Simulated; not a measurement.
in.yaml

```yaml
crystal:
  periodic: [false, false, false]
  atoms:
    - {symbol: Al, position_ang: [0.000000, 0.000000, 1.016200]}
    - {symbol: P, position_ang: [0.000000, 0.000000, -3.613800]}
    - {symbol: H, position_ang: [0.000000, 0.000000, 2.597600]}
basis:
  gaussian: {orbitals: STO-3G}
magnetization: {spin_polarized: false, initial_magnetization: 1}
hamiltonian: {xc: {name: PBE0}, pseudopotentials: {relativity: scalar}}
correlation: {method: ccsdt_q_b, electrons: outside_noble_gas}
output: {forces: true}
```

```sh
$ dft run in.yaml --threads 1 --pin off --events-out ev --progress --plain --max-ram 2393MiB
```

Log:

```
280 factors; integrals over basis functions are off by at most 2.7e-8 eV
mean field evaluation 1: about -15727.1662 eV, gradient 1.2e1 eV
mean field evaluation 2: about -15727.1648 eV, gradient 1.2e1 eV
mean field evaluation 4: about -15727.8487 eV, gradient 1.4e-1 eV
mean field evaluation 8: about -15727.8482 eV, gradient 6.0e-3 eV
mean field evaluation 16: about -15727.8482 eV, gradient 3.7e-8 eV
mean field evaluation 32: about -15727.8278 eV, gradient 2.0e-1 eV
mean field -15727.84818498 eV, -577.9877600795 hartree, gradient 1.1e-8 eV, S^2 0.750000; 4 other end points of the search recorded, 0 dependent functions left out
unrestricted determinant -15708.43664496 eV, -577.2743991413 hartree, S^2 1.7500
10 core orbitals not correlated: weight in the atoms' cores, before any rotation towards them, 0.999 or more for the frozen orbitals, at most 0.000 for the correlated occupied ones
reference -15706.67281053 eV, -577.2095794218 hartree; 5, 4 occupied and 4, 5 virtual orbitals, 280 factors
second order -0.96263091 eV of doubles, -0.06150402 eV of singles
cycle   1  -1.38976409 eV  change   -3.7e-1 eV  update   7.0e-2
cycle   2  -1.65100854 eV  change   -2.6e-1 eV  update   3.8e-2
cycle   3  -1.66819589 eV  change   -1.7e-2 eV  update   2.3e-2
cycle   4  -1.68237445 eV  change   -1.4e-2 eV  update   2.1e-2
...
cycle  10  -2.02607338 eV  change   1.3e-10 eV  update   4.6e-8
cycle  11  -2.02607338 eV  change  -4.4e-10 eV  update   5.1e-8
cycle  12  -2.02607338 eV  change   -4.9e-9 eV  update   4.4e-8
cycle  13  -2.02607338 eV  change   8.9e-10 eV  update   1.1e-7
cycle  14  -2.02607338 eV  change  -9.2e-10 eV  update   2.0e-7
cycle  15  -2.02607338 eV  change    1.1e-9 eV  update   1.1e-7
cycle  16  -2.02607338 eV  change    1.4e-9 eV  update   1.5e-8
cycle  17  -2.02607338 eV  change    2.9e-9 eV  update   2.1e-8
cycle  18  -2.02607338 eV  change    1.8e-9 eV  update   9.2e-9
perturbative correction -0.00236255 eV, -0.0000868222 hartree
WARN: these amplitudes may be one of several solutions (largest doubles amplitude 0.97, level shift 0.00 eV)
the calculation of the forces begins
mean field evaluation 64: about -15727.8533 eV, gradient 3.8e-2 eV
Total energy: -15708.70124646 eV, -577.2841230673 hartree
Relativity: scalar
Atom 0 at     0.000000     0.000000     1.016200 Å, force     0.000000     0.000000    -0.066809 eV/Å
Atom 1 at     0.000000     0.000000    -3.613800 Å, force     0.000000     0.000000     0.005826 eV/Å
Atom 2 at     0.000000     0.000000     2.597600 Å, force    -0.000000    -0.000000     0.060984 eV/Å
Dipole moment:    -0.000000     0.000000    -0.224873 e Å
```

Forces (eV/Å):
```
Al   0.000  0.000 -0.067
P    0.000  0.000  0.006
H    0.000  0.000  0.061
```

Ran on 1 thread of Arm Neoverse V1, shared host: 13 s wall, 0.14 GiB peak host memory.
